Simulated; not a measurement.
Input file for the program: R-r2SCAN/def2-TZVPPD on C2H4 (SMILES C=C). Files ending in .json are basis or fitting sets from the Basis Set Exchange.

Input:
```yaml
crystal:
  periodic: [false, false, false]
  atoms:
    - {symbol: C, position_ang: [0.70193346, 0.20810356, 0.02380111]}
    - {symbol: C, position_ang: [-0.60631052, 0.02689425, -0.10075928]}
    - {symbol: H, position_ang: [1.16581124, 1.16679141, -0.17398941]}
    - {symbol: H, position_ang: [1.36149892, -0.59620320, 0.32679066]}
    - {symbol: H, position_ang: [-1.06908126, -0.93283649, 0.09546946]}
    - {symbol: H, position_ang: [-1.26629227, 0.82981238, -0.40593051]}
basis:
  gaussian:
    orbitals: def2-TZVPPD.json
hamiltonian:
  xc: {name: r2SCAN}
scf: {lower_state_search: off}
```

Q: What total energy does the run end on?

A: -78.5626 hartree.
